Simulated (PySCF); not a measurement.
PySCF input for methanethiol (CH₄S), SMILES CS, M06-2X/def2-TZVPD. Geometry optimised at ωB97X-D3(BJ)/def2-TZVP.

```python
import numpy as np
from pyscf import gto, scf, dft, lo
from pyscf.data import radii
from pyscf.prop.polarizability import rks as pol

mol = gto.M(
    atom='''
    C     0.02009687    1.14763707    0.00000000
    S    -0.08676260   -0.65812866   -0.00000000
    H     0.52239121    1.51575829    0.89387869
    H    -1.00602583    1.51622038   -0.00000001
    H     0.52239123    1.51575829   -0.89387868
    H     1.22886383   -0.90350088    0.00000000
    ''',
    basis='def2-TZVPD',
    charge=0,
    spin=0,
    symmetry=True,
    max_memory=1600,
    verbose=4,
)
mf = dft.RKS(mol, xc='m06-2x').density_fit(auxbasis='def2-universal-jkfit')
mf.grids.level = 4
mf.conv_tol = 1e-10
mf.max_cycle = 100
mf.kernel()
mf.analyze()

# [left out here: the lines that compute and print the populations, bond orders and multipoles]
```

Program output:

```
[...]
Two-electron Energy =                  220.648863880414780
Two-electron Coulomb Energy =          253.216360371849646
DFT Exchange-Correlation Energy =      -32.567496491434859
HOMO-LUMO gap [eV] =                     8.368373888221878
Wave-function symmetry = A'
occupancy for each irrep:     A'   A"
                              10    3
**** MO energy ****
MO #1 (A' #1), energy= -89.8958637369495 occ= 2
MO #2 (A' #2), energy= -10.5641904193527 occ= 2
MO #3 (A' #3), energy= -8.25489869089495 occ= 2
MO #4 (A' #4), energy= -6.17468927952226 occ= 2
MO #5 (A' #5), energy= -6.17271611996056 occ= 2
MO #6 (A" #1), energy= -6.16938974554935 occ= 2
MO #7 (A' #6), energy= -0.8739534032979 occ= 2
MO #8 (A' #7), energy= -0.728485832855238 occ= 2
MO #9 (A' #8), energy= -0.517445963738076 occ= 2
MO #10 (A" #2), energy= -0.498969169804282 occ= 2
MO #11 (A' #9), energy= -0.450625550302206 occ= 2
MO #12 (A' #10), energy= -0.390578796534349 occ= 2
MO #13 (A" #3), energy= -0.294703276510955 occ= 2
MO #14 (A' #11), energy= 0.0128287941476746 occ= 0
MO #15 (A' #12), energy= 0.0220199885921168 occ= 0
MO #16 (A' #13), energy= 0.0355659013252085 occ= 0
MO #17 (A" #4), energy= 0.0411183914970703 occ= 0
MO #18 (A' #14), energy= 0.0690634304398152 occ= 0
MO #19 (A' #15), energy= 0.0914927224871841 occ= 0
MO #20 (A" #5), energy= 0.108568321897923 occ= 0
MO #21 (A' #16), energy= 0.10981165639205 occ= 0
MO #22 (A' #17), energy= 0.130635120519162 occ= 0
MO #23 (A" #6), energy= 0.135892684703796 occ= 0
MO #24 (A' #18), energy= 0.148291489664488 occ= 0
MO #25 (A' #19), energy= 0.178985875599492 occ= 0
MO #26 (A" #7), energy= 0.190554109637777 occ= 0
MO #27 (A' #20), energy= 0.19944291447554 occ= 0
MO #28 (A" #8), energy= 0.21337373367829 occ= 0
MO #29 (A' #21), energy= 0.226968285403629 occ= 0
MO #30 (A' #22), energy= 0.244227193117845 occ= 0
MO #31 (A' #23), energy= 0.254768114756821 occ= 0
MO #32 (A" #9), energy= 0.262911835787953 occ= 0
MO #33 (A' #24), energy= 0.267539243266716 occ= 0
MO #34 (A" #10), energy= 0.284936810319458 occ= 0
MO #35 (A' #25), energy= 0.293584946469876 occ= 0
MO #36 (A' #26), energy= 0.303550098178927 occ= 0
MO #37 (A" #11), energy= 0.315438372474789 occ= 0
MO #38 (A' #27), energy= 0.328018331502377 occ= 0
MO #39 (A' #28), energy= 0.342880898532613 occ= 0
MO #40 (A" #12), energy= 0.352152375567345 occ= 0
MO #41 (A' #29), energy= 0.363265503881508 occ= 0
MO #42 (A" #13), energy= 0.382876820005018 occ= 0
MO #43 (A' #30), energy= 0.383340420132454 occ= 0
MO #44 (A" #14), energy= 0.383477157823837 occ= 0
MO #45 (A' #31), energy= 0.425891974375872 occ= 0
MO #46 (A' #32), energy= 0.464871722653346 occ= 0
MO #47 (A" #15), energy= 0.490976125782751 occ= 0
MO #48 (A' #33), energy= 0.497391596593223 occ= 0
MO #49 (A' #34), energy= 0.505248226013168 occ= 0
MO #50 (A" #16), energy= 0.53590939658705 occ= 0
MO #51 (A" #17), energy= 0.559547919556456 occ= 0
MO #52 (A' #35), energy= 0.559631603710933 occ= 0
MO #53 (A' #36), energy= 0.628199712668525 occ= 0
MO #54 (A' #37), energy= 0.672408836357405 occ= 0
MO #55 (A' #38), energy= 0.703632650534232 occ= 0
MO #56 (A" #18), energy= 0.713103985825434 occ= 0
MO #57 (A' #39), energy= 0.716821185209713 occ= 0
MO #58 (A' #40), energy= 0.739917197200125 occ= 0
MO #59 (A" #19), energy= 0.750892987845601 occ= 0
MO #60 (A' #41), energy= 0.770001126029292 occ= 0
MO #61 (A' #42), energy= 0.823926810197154 occ= 0
MO #62 (A" #20), energy= 0.946080140851285 occ= 0
MO #63 (A' #43), energy= 0.949949796367253 occ= 0
MO #64 (A' #44), energy= 1.08617079445166 occ= 0
MO #65 (A" #21), energy= 1.09385782374306 occ= 0
MO #66 (A' #45), energy= 1.10537816640158 occ= 0
MO #67 (A' #46), energy= 1.21514022003212 occ= 0
MO #68 (A" #22), energy= 1.49418407894361 occ= 0
MO #69 (A' #47), energy= 1.49457746309305 occ= 0
MO #70 (A" #23), energy= 1.62085042926924 occ= 0
MO #71 (A' #48), energy= 1.63983996660318 occ= 0
MO #72 (A' #49), energy= 1.64405418184268 occ= 0
MO #73 (A" #24), energy= 1.64523640431803 occ= 0
MO #74 (A" #25), energy= 1.66851242781849 occ= 0
MO #75 (A' #50), energy= 1.70362509488649 occ= 0
MO #76 (A" #26), energy= 1.71078774882644 occ= 0
MO #77 (A' #51), energy= 1.7695299926574 occ= 0
MO #78 (A" #27), energy= 1.78968628884337 occ= 0
MO #79 (A' #52), energy= 1.79178210562237 occ= 0
MO #80 (A' #53), energy= 1.80630648352102 occ= 0
MO #81 (A' #54), energy= 1.84724767014574 occ= 0
MO #82 (A" #28), energy= 1.85612347776339 occ= 0
MO #83 (A' #55), energy= 1.90392212368046 occ= 0
MO #84 (A" #29), energy= 1.98280740090777 occ= 0
MO #85 (A' #56), energy= 1.98558837748731 occ= 0
MO #86 (A' #57), energy= 2.06130028568138 occ= 0
MO #87 (A' #58), energy= 2.09176730508212 occ= 0
MO #88 (A' #59), energy= 2.17675558333913 occ= 0
MO #89 (A" #30), energy= 2.19613356084504 occ= 0
MO #90 (A" #31), energy= 2.25001207282221 occ= 0
MO #91 (A' #60), energy= 2.28070285370186 occ= 0
MO #92 (A' #61), energy= 2.38539278970658 occ= 0
MO #93 (A' #62), energy= 2.45462403722646 occ= 0
MO #94 (A" #32), energy= 2.46388217716486 occ= 0
MO #95 (A" #33), energy= 2.58962350445965 occ= 0
MO #96 (A' #63), energy= 2.5950546764919 occ= 0
MO #97 (A' #64), energy= 2.64816323994328 occ= 0
MO #98 (A" #34), energy= 2.68657157784428 occ= 0
MO #99 (A' #65), energy= 2.81558981667892 occ= 0
MO #100 (A' #66), energy= 2.86090982192623 occ= 0
MO #101 (A' #67), energy= 3.01337313982824 occ= 0
MO #102 (A' #68), energy= 3.05820151953182 occ= 0
MO #103 (A" #35), energy= 3.15678607161608 occ= 0
MO #104 (A' #69), energy= 3.18099150008092 occ= 0
MO #105 (A" #36), energy= 3.35050294391916 occ= 0
MO #106 (A" #37), energy= 3.40016530408002 occ= 0
MO #107 (A' #70), energy= 3.40211665179506 occ= 0
MO #108 (A' #71), energy= 3.57678926738831 occ= 0
MO #109 (A" #38), energy= 3.61704330369319 occ= 0
MO #110 (A' #72), energy= 3.6474329079372 occ= 0
MO #111 (A' #73), energy= 3.6636839090658 occ= 0
MO #112 (A" #39), energy= 4.28606185431187 occ= 0
MO #113 (A' #74), energy= 4.3119133625388 occ= 0
MO #114 (A' #75), energy= 4.50703913661348 occ= 0
MO #115 (A" #40), energy= 9.05931903978851 occ= 0
MO #116 (A' #76), energy= 9.16551551321501 occ= 0
MO #117 (A' #77), energy= 9.41939936258766 occ= 0
MO #118 (A' #78), energy= 19.6083212832552 occ= 0
MO #119 (A' #79), energy= 22.3967339931619 occ= 0
 ** Mulliken pop on meta-lowdin orthogonal AOs  **
 ** Mulliken pop  **
pop of  0 C 1s            1.99995
pop of  0 C 2s            1.06420
pop of  0 C 3s            0.00237
pop of  0 C 4s            0.00181
pop of  0 C 5s            0.00014
pop of  0 C 6s            0.00028
pop of  0 C 2px           1.16041
pop of  0 C 2py           0.99281
pop of  0 C 2pz           1.15761
pop of  0 C 3px           0.00135
pop of  0 C 3py           0.00138
pop of  0 C 3pz           0.00134
pop of  0 C 4px           0.00048
pop of  0 C 4py           0.00032
pop of  0 C 4pz           0.00022
pop of  0 C 3dxy          0.00038
pop of  0 C 3dyz          0.00190
pop of  0 C 3dz^2         0.00165
pop of  0 C 3dxz          0.00102
pop of  0 C 3dx2-y2       0.00216
pop of  0 C 4dxy          0.00048
pop of  0 C 4dyz          0.00024
pop of  0 C 4dz^2         0.00018
pop of  0 C 4dxz          0.00021
pop of  0 C 4dx2-y2       0.00015
pop of  0 C 5dxy          0.00048
pop of  0 C 5dyz          0.00031
pop of  0 C 5dz^2         0.00014
pop of  0 C 5dxz          0.00003
pop of  0 C 5dx2-y2       0.00016
pop of  0 C 4f-3          0.00077
pop of  0 C 4f-2          0.00006
pop of  0 C 4f-1          0.00053
pop of  0 C 4f+0          0.00001
pop of  0 C 4f+1          0.00095
pop of  0 C 4f+2          0.00002
pop of  0 C 4f+3          0.00007
pop of  1 S 1s            1.99999
pop of  1 S 2s            1.99972
pop of  1 S 3s            1.69682
pop of  1 S 4s            0.00371
pop of  1 S 5s            0.00042
pop of  1 S 6s            0.00019
pop of  1 S 2px           1.99995
pop of  1 S 2py           1.99993
pop of  1 S 2pz           1.99998
pop of  1 S 3px           1.26343
pop of  1 S 3py           1.09210
pop of  1 S 3pz           1.97146
pop of  1 S 4px           0.00621
pop of  1 S 4py           0.00489
pop of  1 S 4pz           0.00357
pop of  1 S 5px           0.00009
pop of  1 S 5py           0.00058
pop of  1 S 5pz           0.00006
pop of  1 S 6px           0.00009
pop of  1 S 6py           0.00021
pop of  1 S 6pz           0.00030
pop of  1 S 7px           0.00002
pop of  1 S 7py           0.00007
pop of  1 S 7pz           0.00004
pop of  1 S 3dxy          0.00329
pop of  1 S 3dyz          0.00132
pop of  1 S 3dz^2         0.00767
pop of  1 S 3dxz          0.00175
pop of  1 S 3dx2-y2       0.01244
pop of  1 S 4dxy          0.00072
pop of  1 S 4dyz          0.00039
pop of  1 S 4dz^2         0.00013
pop of  1 S 4dxz          0.00009
pop of  1 S 4dx2-y2       0.00072
pop of  1 S 5dxy          0.00011
pop of  1 S 5dyz          0.00019
pop of  1 S 5dz^2         0.00016
pop of  1 S 5dxz          0.00000
pop of  1 S 5dx2-y2       0.00036
pop of  1 S 4f-3          0.00024
pop of  1 S 4f-2          0.00005
pop of  1 S 4f-1          0.00025
pop of  1 S 4f+0          0.00046
pop of  1 S 4f+1          0.00045
pop of  1 S 4f+2          0.00000
pop of  1 S 4f+3          0.00011
pop of  2 H 1s            0.86485
pop of  2 H 2s            0.00383
pop of  2 H 3s            0.00264
pop of  2 H 2px           0.00035
pop of  2 H 2py           0.00045
pop of  2 H 2pz           0.00075
pop of  2 H 3px           0.00046
pop of  2 H 3py           0.00055
pop of  2 H 3pz           0.00031
pop of  3 H 1s            0.85551
pop of  3 H 2s            0.00393
pop of  3 H 3s            0.00251
pop of  3 H 2px           0.00079
pop of  3 H 2py           0.00027
pop of  3 H 2pz           0.00012
pop of  3 H 3px           0.00036
pop of  3 H 3py           0.00042
pop of  3 H 3pz           0.00047
pop of  4 H 1s            0.86485
pop of  4 H 2s            0.00383
pop of  4 H 3s            0.00264
pop of  4 H 2px           0.00035
pop of  4 H 2py           0.00045
pop of  4 H 2pz           0.00075
pop of  4 H 3px           0.00046
pop of  4 H 3py           0.00055
pop of  4 H 3pz           0.00031
pop of  5 H 1s            0.89852
pop of  5 H 2s            0.00770
pop of  5 H 3s            0.00125
pop of  5 H 2px           0.00335
pop of  5 H 2py           0.00063
pop of  5 H 2pz           0.00242
pop of  5 H 3px           0.00101
pop of  5 H 3py           0.00056
pop of  5 H 3pz           0.00051
 [note: PySCF takes these on meta-Lowdin orbitals]
 ** Mulliken atomic charges  **
charge of    0C =     -0.39657
charge of    1S =     -0.07470
charge of    2H =      0.12581
charge of    3H =      0.13561
charge of    4H =      0.12581
charge of    5H =      0.08404
Dipole moment(X, Y, Z, Debye):  0.77690,  1.33855, -0.00000
Mulliken charges [-0.6767 -0.24    0.2704  0.2394  0.2704  0.1364] spin [0. 0. 0. 0. 0. 0.]
lowdin charges [-0.5157  0.6026  0.0257  0.0234  0.0257 -0.1617] spin [0. 0. 0. 0. 0. 0.]
meta_lowdin charges [-0.3966 -0.0747  0.1258  0.1356  0.1258  0.084 ] spin [0. 0. 0. 0. 0. 0.]
IAO charges [-0.5071 -0.0551  0.1569  0.1667  0.1569  0.0816] spin [0. 0. 0. 0. 0. 0.]
bond order C1-S2: Mayer 0.963, Wiberg (Lowdin) 1.888
bond order C1-H3: Mayer 0.928, Wiberg (Lowdin) 0.952
bond order S2-H3: Mayer -0.007, Wiberg (Lowdin) 0.170
bond order C1-H4: Mayer 0.938, Wiberg (Lowdin) 0.952
bond order S2-H4: Mayer 0.014, Wiberg (Lowdin) 0.181
bond order H3-H4: Mayer 0.015, Wiberg (Lowdin) 0.121
bond order C1-H5: Mayer 0.928, Wiberg (Lowdin) 0.952
bond order S2-H5: Mayer -0.007, Wiberg (Lowdin) 0.170
bond order H3-H5: Mayer -0.000, Wiberg (Lowdin) 0.120
bond order H4-H5: Mayer 0.015, Wiberg (Lowdin) 0.121
bond order C1-H6: Mayer 0.008, Wiberg (Lowdin) 0.230
bond order S2-H6: Mayer 1.023, Wiberg (Lowdin) 1.325
dipole / D [ 0.7769  1.3386 -0.    ] traceless quadrupole (Buckingham) / D A [[ 2.0594 -1.9077 -0.    ]
 [-1.9077  0.8162 -0.    ]
 [-0.     -0.     -2.8756]]
ESP charges [-0.4057 -0.2766  0.1404  0.2126  0.1404  0.1889]
Isotropic polarizability 36.4266424949
Polarizability anisotropy 9.15877273412
 [note: both in bohr³; this anisotropy is taken from the diagonal elements only and leaves out the xy element, -0.596, so it is slightly below the rotation-invariant value]
```

The run converged. The plain Löwdin charges and the Wiberg (Löwdin) indices are strongly basis-dependent and are distorted in this large, diffuse basis: C–S is a single bond (Mayer 0.963), despite its Wiberg index of 1.888.

Cost: very roughly 50 core-seconds.
